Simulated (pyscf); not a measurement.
H₃C–Cr(=O)(=O)–OH (SMILES [CH3][Cr](=[O])(=[O])[OH]) -> O=Cr(=O)=O (SMILES [O]=[Cr](=[O])=[O]) + CH₄ (SMILES C), an elimination (singlet surface; C–Cr, H–O broken, C–H formed). Optimised with ωB97X-D3(BJ)/def2-SVP in PySCF. Energies in kJ/mol from the reactant's lowest minimum found.

Small-basis levels: PySCF, no dispersion term, spherical d functions. AM1 to PM7: differences of heats of formation from MOPAC, which are fitted to 298 K values and so differ in kind from electronic energies by zero-point and thermal terms. Cost: rough CPU time at the saddle relative to B3LYP/6-31G*+LANL2DZ, from one job on a shared machine.

| level | barrier | reaction energy | cost |
|---|---|---|---|
| HF/STO-3G | 347.1 | +295.9 | 0.05 |
| HF/6-31G*+LANL2DZ | 292.1 | +201.1 | 0.1 |
| SVWN5/6-31G*+LANL2DZ | 154.0 | +205.3 | 1 |
| BP86/6-31G*+LANL2DZ | 167.3 | +144.4 | 2 |
| PBE/6-31G*+LANL2DZ | 165.2 | +148.3 | 2 |
| B3LYP/STO-3G | 209.5 | +246.4 | 0.6 |
| B3LYP/3-21G | 194.8 | +198.9 | 0.8 |
| B3LYP/LANL2DZ | 204.3 | +160.8 | 0.9 |
| PBE/def2-SVP | 153.8 | +154.0 | 2 |
| B3LYP/def2-SVP | 184.2 | +160.0 | 1 |
| PM6 | 134.9 | +78.7 | – |
| PM7 | 216.6 | +115.5 | – |
| ωB97M-D3(BJ)/def2-TZVP | 190.2 | +181.1 | – |

Against the last row the barrier runs from -55.3 (PM6) to +156.9 kJ/mol (HF/STO-3G). At SVWN5/6-31G*+LANL2DZ, B3LYP/STO-3G, B3LYP/3-21G and, barely, PBE/def2-SVP this geometry lies under the separated products. That alone doesn't rule out a barrier, since the products can first form a bound adduct; the entries are single points on another level's saddle. ωB97M-D3(BJ)/def2-TZVP has limits of its own. On the product side the descent ends in an adduct with a C–Cr contact, 81.2 kJ/mol under the separated species and 85.5 kJ/mol under the saddle at ωB97X-D3(BJ)/def2-TZVP. What is counted as broken (C–Cr) persists as a longer contact in the product adduct; parting that adduct is a step of its own. At the saddle there is also a short Cr–H contact that neither side keeps. One saddle was located; it need not be the lowest between these sides.
